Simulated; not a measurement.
Ideal-gas functions of BH$_{5}$N$_{2}$, SMILES `NBN` at 800 K and 1 bar, from a frequency run at PBE0-D4/def2-TZVP.

Molar mass 43.87 g/mol, point group C2v (symmetry number 2), electronic degeneracy 1, moments of inertia 9.43, 55.528, 64.959 u Å². Harmonic wavenumbers (cm⁻¹, unscaled): 356, 398, 400, 464, 607, 821, 928, 931, 1091, 1202, 1442, 1636, 1638, 2597, 3638, 3639, 3743, 3744.

Use S(trans) = R[1.5 ln M + 2.5 ln T − 1.1517]; rotational temperatures θ = 24.2544 K / I; S(rot) = R[ln(√π/σ · √(T³/θAθBθC)) + 1.5]; for each mode x = 1.438777 ν̃/T, S = R[x/(eˣ − 1) − ln(1 − e⁻ˣ)] and H = RT x/(eˣ − 1); 1 cm⁻¹ = 0.0119627 kJ/mol; R = 8.31446 J/(mol·K).

By hand: the entropy, in J/(mol·K).

Translation 176.5. Rotation: θ = 2.572, 0.4368, 0.3734 K, giving 98.4. Vibration, mode by mode: 12.16, 11.27, 11.23, 10.06, 7.99, 5.79, 4.96, 4.94, 3.93, 3.36, 2.39, 1.81, 1.81, 0.45, 0.09, 0.09, 0.08, 0.08, in all 82.5. Electronic 0.0. Sum 357.4 J/(mol·K).

By hand: H − E and G − E in kJ/mol, counted from the electronic energy.

Zero-point energy ½ × 29275 × 0.0119627 = 175.1; thermal vibration 37.9; translation, rotation and pV give 4 RT = 26.6. H − E = 239.6 kJ/mol, and G − E = 239.6 − 800 × 357.4/1000 = -46.3 kJ/mol.

Vibration gives 23 % of the entropy. The sum counts one conformer and one mirror image; others add a mixing term.

Wall-clock times of runs on this molecule (8 atoms): PBE0-D4/def2-TZVP relaxation, 13 s; PBE0-D4/def2-TZVP vibrational analysis, 71 s. They ran on 2 threads (processor not recorded). The program was a development build.
